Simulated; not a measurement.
# One shape, several levels: [CF3]+ (SMILES F[C+](F)F)

We compute a comparison of 5 runs (CAM-B3LYP/STO-3G, PBE/STO-3G, r2SCAN0/STO-3G, revPBE/STO-3G, MP2/STO-3G) of [CF3]+. 

The calculation is run with an electronic-structure code.

5 further runs of the same task are left out: 5 that didn't finish.

## Step 1: The molecule

[CF3]+: 4 atoms, total charge +1, spin state singlet. As SMILES, `F[C+](F)F`. The F3–C2 distance was set to 3.074 Å, away from the relaxed value. At this shape a bond of the SMILES string is far longer than usual.

Bond lengths: F1–C2 1.230 Å, C2–F4 1.230 Å. Angles: F1–C2–F4 120.0°.

## Step 2: The energy at CAM-B3LYP/STO-3G (run 1)

Contents of run.yaml:

```yaml
crystal:
  periodic: [false, false, false]
  atoms:
    - {symbol: F, position_ang: [1.612872, 1.345534, 1.664516]}
    - {symbol: C, position_ang: [0.914272, 1.460134, 0.659116]}
    - {symbol: F, position_ang: [-0.609500, -0.973400, -0.439400]}
    - {symbol: F, position_ang: [0.825272, 2.548134, 0.093116]}
basis:
  gaussian:
    orbitals: STO-3G
total_charge: 1
hamiltonian:
  xc: {name: CAM-B3LYP}
accuracy: high
```

On the command line:

```console
$ dft run run.yaml --threads 1 --pin off --max-ram 2610MiB --events-out events.jsonl --progress --plain --runs-dir runs
```

The program printed:

```text
Warning: RAYON_NUM_THREADS=1 ignored (pool sized by the plan → 1); use --threads N
Functional definition: CAM-B3LYP
  name "CAM-B3LYP"
  parameter alpha = 0.19
  parameter beta = 0.46
  parameter omega = 0.33/bohr
  parameter ac = 0.81
  exchange = (1 - alpha - beta)*b88_x + beta*b88_x_sr(omega) + alpha*exact_x + beta*exact_x_lr(omega)
  correlation = (1 - ac)*vwn5_c + ac*lyp_c
331 factors; integrals over basis functions are off by at most 4.0e-8 eV
162 factors; integrals over basis functions are off by at most 7.9e-10 eV
mean field evaluation 1: about -9012.9568 eV, gradient 3.5e1 eV
mean field evaluation 2: about -8671.8857 eV, gradient 3.0e1 eV
mean field evaluation 4: about -9015.7999 eV, gradient 9.7e0 eV
mean field evaluation 8: about -9015.8000 eV, gradient 9.7e0 eV
mean field evaluation 16: about -9036.0791 eV, gradient 9.3e-4 eV
mean field evaluation 32: about -9035.7415 eV, gradient 7.6e0 eV
mean field -9036.07909725 eV, -332.0697819495 hartree, gradient 2.4e-8 eV, S^2 0.000000; 4 other end points of the search recorded, 0 dependent functions left out
reference -9036.07910556 eV, -332.0697822550 hartree; 16, 16 occupied and 4, 4 virtual orbitals, 331 factors
Total energy: -9036.07910556 eV, -332.0697822550 hartree
```

Run time: 1.3 s. Hardware: 1 thread of Arm Neoverse V2, shared host; peak memory 0.093 GiB.

## Step 3: A single-point energy at PBE/STO-3G (run 2)

Contents of job.yaml:

```yaml
crystal:
  periodic: [false, false, false]
  atoms:
    - symbol: F
      position_ang: [1.612872, 1.345534, 1.664516]
    - symbol: C
      position_ang: [0.914272, 1.460134, 0.659116]
    - symbol: F
      position_ang: [-0.609500, -0.973400, -0.439400]
    - symbol: F
      position_ang: [0.825272, 2.548134, 0.093116]
basis:
  gaussian:
    orbitals: STO-3G
total_charge: 1
hamiltonian:
  xc: {name: PBE}
accuracy: high
```

On the command line:

```console
$ dft run job.yaml --threads 1 --pin off --max-ram 2610MiB --events-out events.jsonl --progress --plain --runs-dir runs
```

The program printed:

```text
Warning: RAYON_NUM_THREADS=1 ignored (pool sized by the plan → 1); use --threads N
Functional definition: PBE
  name "PBE"
  parameter kappa = 0.804
  parameter beta = 0.06672455060314922
  exchange = pbe_x(kappa = kappa, mu = beta*pi^2/3)
  correlation = pbe_c(beta = beta)
331 factors; integrals over basis functions are off by at most 4.0e-8 eV
mean field evaluation 1: about -9010.9854 eV, gradient 2.5e1 eV
mean field evaluation 2: about -8264.5870 eV, gradient 4.2e1 eV
mean field evaluation 4: about -8915.6512 eV, gradient 1.2e1 eV
mean field evaluation 8: about -9032.4802 eV, gradient 3.0e0 eV
mean field evaluation 16: about -9032.5496 eV, gradient 3.5e-6 eV
mean field evaluation 32: about -9032.4975 eV, gradient 5.3e-1 eV
mean field evaluation 64: about -9032.5096 eV, gradient 2.7e-1 eV
mean field -9032.54962249 eV, -331.9400761443 hartree, gradient 1.6e-8 eV, S^2 0.000000; 4 other end points of the search recorded, 0 dependent functions left out
reference -9032.54962336 eV, -331.9400761764 hartree; 16, 16 occupied and 4, 4 virtual orbitals, 331 factors
Total energy: -9032.54962336 eV, -331.9400761764 hartree
```

Wall time 1.9 s (1 thread of Arm Neoverse V2, shared host); peak memory 0.09 GiB.

Runs 3 to 4 aren't shown in full; the table further down has their settings and results.

## Step 4: The energy at MP2/STO-3G (run 5)

Edit job.yaml of step 3 so:

```diff
@@ -12,7 +12,5 @@
 basis:
-  gaussian:
-    orbitals: STO-3G
+  gaussian: {orbitals: STO-3G}
 total_charge: 1
-hamiltonian:
-  xc: {name: PBE}
+correlation: {method: mp2, frozen_orbitals: {C: 1, F: 1}}
 accuracy: high
```

On the command line:

```console
$ dft run job.yaml --threads 1 --pin off --max-ram 2610MiB --events-out events.jsonl --progress --plain --runs-dir runs
```

The program printed, cut to the lines that bear on the results:

```text
Warning: RAYON_NUM_THREADS=1 ignored (pool sized by the plan → 1); use --threads N
Functional definition: HF
  name "HF"
[...]
331 factors; integrals over basis functions are off by at most 4.0e-8 eV
[...]
mean field -9002.92240750 eV, -330.8512960755 hartree, gradient 2.8e-8 eV, S^2 0.000000; 4 other end points of the search recorded, 0 dependent functions left out; unrestricted orbitals would lower it
[...]
unrestricted determinant -9009.27969313 eV, -331.0849220135 hartree, S^2 1.0081
4 core orbitals not correlated: weight in the atoms' cores, before any rotation towards them, 1.000 or more for the frozen orbitals, at most 0.000 for the correlated occupied ones
reference -9002.92240750 eV, -330.8512960755 hartree; 12, 12 occupied and 4, 4 virtual orbitals, 331 factors
second order -7.30021280 eV of doubles, -0.00000000 eV of singles
Total energy: -9010.22262030 eV, -331.1195739477 hartree
```

Run time: 0.38 s. Hardware: 1 thread of Arm Neoverse V2, shared host.

## Step 5: The series

```tsv
run	level	frozen core orbitals	energy (Eh)	wall time
1	CAM-B3LYP/STO-3G	–	-332.069782	1.3 s
2	PBE/STO-3G	–	-331.940076	1.9 s
3	r2SCAN0/STO-3G	–	-332.099714	2.8 s
4	revPBE/STO-3G	–	-332.193110	1.9 s
5	MP2/STO-3G	4	-331.119574	0.38 s
```

## Step 6: Summary of results

| quantity | value |
| --- | --- |
| run 5: total energy | -331.11957 Eh |
| run 5: correlation energy (4 core orbitals frozen) | -268.3 mEh |

Totals of different functionals can't be ranked against each other. In run 5 the log says that unrestricted orbitals would lower the reference, so the values rest on an unstable closed-shell determinant (other closed-shell runs at this shape may share the fault). In runs 1, 2, 3, 4, 5 the basis is minimal, so the values are rough. All runs together took 8.2 s, the longest 2.8 s.
